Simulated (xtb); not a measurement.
**GFN2-xTB run of C5H8 (3-methylbut-1-yne)**

Aim: the vertical ionisation energy of C5H8 (3-methylbut-1-yne) at GFN2-xTB, from 2 runs. 

The results are computed with xtb 6.7.1.

8 further runs of the same task are left out: 8 set aside as unsound or not needed.

### Step 1. Starting point

C5H8: 13 atoms, total charge 0, spin state singlet. SMILES: `C#CC(C)C`. The shape is that of a GFN2-xTB optimisation.

Bond lengths: C1–C2 1.196 Å, C2–C3 1.453 Å, C3–C4 1.531 Å, C3–C5 1.531 Å, C1–H6 1.049 Å, C3–H7 1.098 Å, C4–H8 1.088 Å, C4–H9 1.088 Å, C4–H10 1.088 Å, C5–H11 1.088 Å, C5–H12 1.088 Å, C5–H13 1.088 Å. Some angles: C1–C2–C3 178.8°, C2–C3–C4 109.9°, C2–C3–C5 109.9°, C4–C3–C5 111.1°, C2–C1–H6 179.4°, C2–C3–H7 108.0°, C4–C3–H7 109.0°, C5–C3–H7 109.0°, C3–C4–H8 110.2°, C3–C4–H9 110.2°.

### Step 2. Energy and gradient at GFN2-xTB

.CHRG

```
0
```

.UHF

```
0
```

coord

```
$coord
     -2.280691562550      3.252086379652     -2.515622314363  c
     -0.865532359601      1.767819892326     -1.563823957173  c
      0.811410603392     -0.048433680574     -0.368080854555  c
      1.242853974905      0.682852535134      2.397476637051  c
     -0.308856837809     -2.707826358499     -0.578180605091  c
     -3.506783666729      4.559058761966     -3.362295207240  h
      2.627890943427     -0.001473986377     -1.368653043021  h
      2.541190308829     -0.640012443888      3.287934484236  h
     -0.536795602961      0.652333458221      3.426904943441  h
      2.036293282852      2.574770742064      2.528340171182  h
     -0.605562736636     -3.212364336513     -2.548919288679  h
     -2.118326293922     -2.796549000050      0.394518123038  h
      0.962909946803     -4.082318655245      0.270382013911  h
$end
```

On the command line:

```console
$ xtb coord --grad --gfn 2 > run.log 2> xtb.err
```

The program printed (excerpt; [...] marks lines left out):

```text
* xtb version 6.7.1
[...]
          :  # basis functions                  28          :
[...]
          :  # electrons                        28          :
[...]
          :  Hamiltonian                  GFN2-xTB          :
[...]
          :  net charge                          0          :
          :  unpaired electrons                  0          :
[...]
   *** convergence criteria satisfied after 10 iterations ***
[...]
         ::                     SUMMARY                     ::
         :::::::::::::::::::::::::::::::::::::::::::::::::::::
         :: total energy             -14.712208175898 Eh    ::
         :: gradient norm              0.000330965880 Eh/a0 ::
         :: HOMO-LUMO gap              6.920784571170 eV    ::
         ::.................................................::
         :: SCC energy               -15.016827069358 Eh    ::
         :: -> isotropic ES            0.003609983722 Eh    ::
         :: -> anisotropic ES          0.002936939513 Eh    ::
         :: -> anisotropic XC          0.014780616056 Eh    ::
         :: -> dispersion             -0.006667586575 Eh    ::
         :: repulsion energy           0.304618893460 Eh    ::
         :: add. restraining           0.000000000000 Eh    ::
         :: total charge              -0.000000000000 e     ::
         :::::::::::::::::::::::::::::::::::::::::::::::::::::
[...]
        14        2.0000           -0.3984651             -10.8428 (HOMO)
        15                         -0.1441309              -3.9220 (LUMO)
[...]
     #   Z          covCN         q      C6AA      α(0)
     1   6 c        1.909    -0.115    34.300     9.458
     2   6 c        1.978    -0.028    31.796     9.106
     3   6 c        3.852     0.012    20.331     6.413
     4   6 c        3.761    -0.099    22.443     6.753
     5   6 c        3.761    -0.099    22.443     6.753
     6   1 h        0.928     0.069     2.101     2.267
     7   1 h        0.924     0.042     2.419     2.432
     8   1 h        0.925     0.035     2.521     2.483
     9   1 h        0.925     0.038     2.470     2.458
    10   1 h        0.925     0.036     2.506     2.476
    11   1 h        0.925     0.036     2.506     2.476
    12   1 h        0.925     0.038     2.470     2.458
    13   1 h        0.925     0.035     2.520     2.483
[...]
     #   Z sym  total        # sym  WBO       # sym  WBO       # sym  WBO
 ---------------------------------------------------------------------------
     1   6 c    3.975 --     2 c    2.900     6 h    0.972
     2   6 c    3.977 --     1 c    2.900     3 c    1.038
     3   6 c    3.997 --     2 c    1.038     4 c    0.990     5 c    0.990
                             7 h    0.950
     4   6 c    3.996 --     3 c    0.990     9 h    0.988    10 h    0.988
                             8 h    0.986
     5   6 c    3.996 --     3 c    0.990    12 h    0.988    11 h    0.988
                            13 h    0.986
     6   1 h    0.995 --     1 c    0.972
     7   1 h    0.998 --     3 c    0.950
     8   1 h    0.998 --     4 c    0.986
     9   1 h    0.999 --     4 c    0.988
    10   1 h    0.999 --     4 c    0.988
[...]
molecular dipole:
                 x           y           z       tot (Debye)
 q only:        0.144      -0.178       0.128
   full:        0.140      -0.173       0.124       0.647
molecular quadrupole (traceless):
[...]
          | TOTAL ENERGY              -14.712208175898 Eh   |
          | GRADIENT NORM               0.000330965880 Eh/α |
          | HOMO-LUMO GAP               6.920784571170 eV   |
           -------------------------------------------------
[...]
```

Standard error:

```text
normal termination of xtb
```

It took 0.12 s on 1 thread of AMD EPYC 7R43 (Zen 3), shared host.

### Step 3. The doublet cation at the same level

.CHRG

```
1
```

.UHF

```
1
```

input.xyz

```xyz
13

C     -1.20689     1.72093    -1.33121
C     -0.45802     0.93549    -0.82754
C      0.42938    -0.02563    -0.19478
C      0.65769     0.36135     1.26869
C     -0.16344    -1.43292    -0.30596
H     -1.85571     2.41255    -1.77925
H      1.39062    -0.00078    -0.72426
H      1.34474    -0.33868     1.73990
H     -0.28406     0.34520     1.81344
H      1.07756     1.36251     1.33794
H     -0.32045    -1.69991    -1.34883
H     -1.12097    -1.47987     0.20877
H      0.50955    -2.16027     0.14308
```

On the command line:

```console
$ xtb input.xyz --grad --gfn 2 --json > out.txt
```

The program printed (excerpt; [...] marks lines left out):

```text
* xtb version 6.7.1
[...]
          :  # basis functions                  28          :
[...]
          :  # electrons                        27          :
[...]
          :  Hamiltonian                  GFN2-xTB          :
[...]
          :  net charge                          1          :
          :  unpaired electrons                  1          :
[...]
   *** convergence criteria satisfied after 13 iterations ***
[...]
         ::                     SUMMARY                     ::
         :::::::::::::::::::::::::::::::::::::::::::::::::::::
         :: total energy             -14.191440131608 Eh    ::
         :: gradient norm              0.081539558636 Eh/a0 ::
         :: HOMO-LUMO gap              6.715794469813 eV    ::
         ::.................................................::
         :: SCC energy               -14.496059025075 Eh    ::
         :: -> isotropic ES            0.095917379324 Eh    ::
         :: -> anisotropic ES         -0.019433922196 Eh    ::
         :: -> anisotropic XC          0.018430859754 Eh    ::
         :: -> dispersion             -0.005446093273 Eh    ::
         :: repulsion energy           0.304618893467 Eh    ::
         :: add. restraining           0.000000000000 Eh    ::
         :: total charge               1.000000000000 e     ::
         :::::::::::::::::::::::::::::::::::::::::::::::::::::
[...]
        14        1.0982           -0.6333090             -17.2332 (HOMO)
        15                         -0.3865081             -10.5174 (LUMO)
[...]
molecular dipole:
                 x           y           z       tot (Debye)
 q only:       -0.065       0.314      -0.323
   full:       -0.052       0.388      -0.415       1.449
molecular quadrupole (traceless):
[...]
          | TOTAL ENERGY              -14.191440131608 Eh   |
          | GRADIENT NORM               0.081539558636 Eh/α |
          | HOMO-LUMO GAP               6.715794469813 eV   |
           -------------------------------------------------
[...]
```

Standard error:

```text
normal termination of xtb
```

Run time: 0.1 s. Hardware: 1 thread of AMD EPYC 7R43 (Zen 3), shared host.

### Step 4. What came out

At GFN2-xTB:

| quantity | value |
| --- | --- |
| singlet C5H8: total energy | -14.71221 Eh |
| singlet C5H8: dipole moment | 0.65 D |
| singlet C5H8: HOMO energy | -10.84 eV |
| singlet C5H8: LUMO energy | -3.92 eV |
| singlet C5H8: HOMO–LUMO gap | 6.92 eV |
| singlet C5H8: dispersion energy | -17.51 kJ/mol |
| singlet C5H8: largest force on an atom | 0.010 eV/Å |
| singlet C5H8: mean polarisability (D4 model) | 58.0 bohr³ |
| doublet cation: total energy | -14.19144 Eh |
| doublet cation: HOMO energy (partly filled) | -17.23 eV |
| doublet cation: LUMO energy | -10.52 eV |
| doublet cation: dispersion energy | -14.30 kJ/mol |
| doublet cation: largest force on an atom | 2.784 eV/Å |
| doublet cation: mean polarisability (D4 model) | 52.9 bohr³ |
| vertical ionisation energy (to the doublet cation) | 14.171 eV |

**Reading.** Removing an electron at fixed nuclei costs 14.17 eV (1367 kJ/mol). xTB total energies overstate such differences by several eV unless an empirical shift is taken off; none is applied here. Mulliken charges (doublet cation) run from -0.12 on C5 to +0.22 on H7.
